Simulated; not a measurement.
Input file:

```yaml
crystal:
  periodic: [false, false, false]
  atoms:
    - {symbol: N, position_ang: [0.000000, 0.000000, 0.000000]}
    - {symbol: O, position_ang: [0.000000, 0.000000, 1.043000]}
basis:
  gaussian: {orbitals: def2-mTZVP}
magnetization: {spin_polarized: false, initial_magnetization: 1}
correlation: {method: sc_nevpt2, electrons: outside_noble_gas, active_space: {window: {electrons: 3, orbitals: 2}, states: [{multiplicity: 2, weights: [1, 1, 0.5, 1]}]}}
```

```sh
$ dft run in.yaml --threads 1 --pin off --events-out ev --progress --plain --max-ram 2393MiB
```

Log:

```
608 factors; integrals over basis functions are off by at most 1.5e-7 eV
mean field evaluation 1: about -3517.1422 eV, gradient 1.4e1 eV
mean field evaluation 2: about -3517.1435 eV, gradient 1.4e1 eV
mean field evaluation 4: about -3517.5471 eV, gradient 3.3e0 eV
mean field evaluation 8: about -3517.5688 eV, gradient 1.8e-3 eV
mean field evaluation 16: about -3517.5688 eV, gradient 6.1e-6 eV
mean field -3517.56884119 eV, -129.2682706201 hartree, gradient 1.9e-6 eV, S^2 0.750000; 2 other end points of the search recorded, 0 dependent functions left out
reference -3517.56884119 eV, -129.2682706201 hartree; 8, 7 occupied and 35, 36 virtual orbitals, 608 factors
Error: 4 states are sought, and the space of determinants holds 2 states of this symmetry and spin
```

The run gave no result to rely on (stopped by an error).

Ran on 1 thread of Arm Neoverse V2, shared host: 0.3 s wall, 0.15 GiB peak host memory.
